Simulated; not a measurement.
System: [amino(ethyl)boranyl]ethane, C4H12BN, net charge 0, singlet state. SMILES: CCB(N)CC
Coordinates optimised at B3LYP-D3(BJ)/def2-TZVP:
```
B
N 1 1.4009
H 2 1.0068 1 123.20
H 2 1.0071 3 113.44 1 179.75
C 1 1.5836 2 119.13 3 2.65
H 5 1.0960 1 111.23 2 -9.21
H 5 1.0990 6 105.38 1 -115.04
C 5 1.5354 6 109.50 7 -116.23
H 8 1.0918 5 111.36 6 177.07
H 8 1.0921 9 107.45 5 122.64
H 8 1.0924 9 107.32 10 115.28
C 1 1.5866 2 118.68 3 -177.20
H 12 1.0944 1 110.61 2 -152.13
H 12 1.0959 13 106.11 1 -119.78
C 12 1.5411 13 108.79 14 -116.67
H 15 1.0915 12 111.50 13 -62.89
H 15 1.0923 16 107.50 12 -122.64
H 15 1.0923 16 107.23 17 -115.50
```
Charge 0, spin multiplicity 1.


Quantity: enthalpy of formation at 298 K (from the atomisation energy, B3LYP-D3(BJ)/def2-TZVP harmonic zero-point and thermal terms from the program, and the atoms' enthalpies of formation in the G2/97 table, which holds older values for B and Si; no spin-orbit terms, and no core term in the frozen-core levels), in kcal/mol. Cores are frozen in the correlated levels unless marked. UHF or UKS for open shells. No spin-orbit coupling. Non-relativistic. The coupled-cluster limit lacks core correlation, which all-electron functionals hold. CBS marks a two-point X^-3 extrapolation of the correlation energy; Hartree-Fock from the larger set.

| level | program | enthalpy of formation at 298 K (kcal/mol) |
|---|---|---|
| HF/aug-cc-pVTZ | unnamed code | 360.6 |
| HF/cc-pVTZ | unnamed code | 360.8 |
| PBE0-D4/def2-TZVP | unnamed code + dftd4 | -62.1 |
| CAM-B3LYP/def2-TZVPD | unnamed code | -56.5 |

Q: Estimate the value at CCSD(T)/CBS(cc-pVTZ,cc-pVQZ) as computed with an electronic-structure code.

A: -49.1 kcal/mol
